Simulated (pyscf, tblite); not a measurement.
## Routes from H₃C–Si:–Cl [singlet] + hydrogen (H₂)

Candidate steps break at most two bonds and form at most two. Each was searched with GFN2-xTB (tblite) first. Optimised with ωB97X-D3(BJ)/def2-SVP in PySCF. Energies: ωB97M-D3(BJ)/def2-TZVP, kJ/mol, from the separated reactants, singlet surface; ΔG‡ with ideal gas, 1 atm, RRHO with modes under 100 cm⁻¹ raised to 100, one conformer, R ln 2 for chiral ones without a mode under 150 cm⁻¹.

```
products                                  type    ΔE‡      ΔE  ΔG‡ 298 K  ΔG‡ 900 K  ν‡ (cm⁻¹)
------------------------  --------------------  -----  ------  ---------  ---------  ---------
H₃C–SiH₂–Cl                          insertion   92.8  -203.6      133.4      212.9      1312i
CH₄ + :HSi–Cl [singlet]   four-centre exchange   96.2   -14.9      137.1      216.5      1403i
H₃C–SiH: [singlet] + HCl  four-centre exchange  118.2  +127.8          –          –       830i
```

A dash marks a saddle under its separated products, where this table gives no free-energy barrier. Row 3: On the product side the descent ends in a complex, 30.8 kJ/mol under the separated species and 15.1 kJ/mol under the saddle at ωB97X-D3(BJ)/def2-TZVP. 

Candidates for which no direct saddle was found, with how the search ended (this doesn't prove that none exists):
- H₂C=SiH–Cl + H₂: search ended on a saddle between other species

Plain bond fissions and candidates not yet searched are not listed, and one of them may be faster. Each barrier is that of the saddle found; lower ones may exist.
